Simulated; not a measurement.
Reactions of `C1=CC1`.

Program: an electronic-structure code. Geometries: PBE0-D4/def2-TZVP. ΔE: electronic, gas phase. CBS: MP2 limit from def2 TZ/QZ plus the TZ coupled-cluster correction, frozen cores. Small cases extrapolate CCSD(T) itself. Open shells (•) are unrestricted, without spin–orbit coupling. Spin–orbit coupling would lower the free atoms: a little for C, Cl, F.

Order these by ΔE at CCSD(T)/CBS, lowest first. (An estimate is asked.)
A. `C1=CC1` + Cl• → `[CH]1C=C1`• + HCl
B. `C1=CC1` → 3 C• + 4 H•
C. `C1=CC1` → `[CH]1C=C1`• + H•
D. `C1=CC1` + `[SiH3]`• → `[CH]1C=C1`• + SiH₄
E. `C1=CC1` + `F[C](F)F`• → `[CH]1C=C1`• + `FC(F)F`
F. `C1=CC1` + H• → `[CH]1C=C1`• + H₂
G. `C1=CC1` → `C#CC`
H. `C1=CC1` + F• → `[CH]1C=C1`• + H–F

H (-145.6 kJ/mol), G (-97.7 kJ/mol), E (-28.6 kJ/mol), F (-10.3 kJ/mol), A (-0.2 kJ/mol), D (+43.4 kJ/mol), C (+450.3 kJ/mol), B (+2842.0 kJ/mol).

Largest T1 diagnostic: 0.015, for `[SiH3]`•.

Extrapolated directly: `C1=CC1` → `C#CC`; `C1=CC1` → 3 C• + 4 H•.

Wall times of runs on species here: PBE0-D4/def2-TZVP vibrational analysis (10 runs), 0.15 to 24 s each. They ran on 2 to 4 threads of various AMD EPYC and Arm Neoverse processors (where recorded). Some shared hosts; development build.
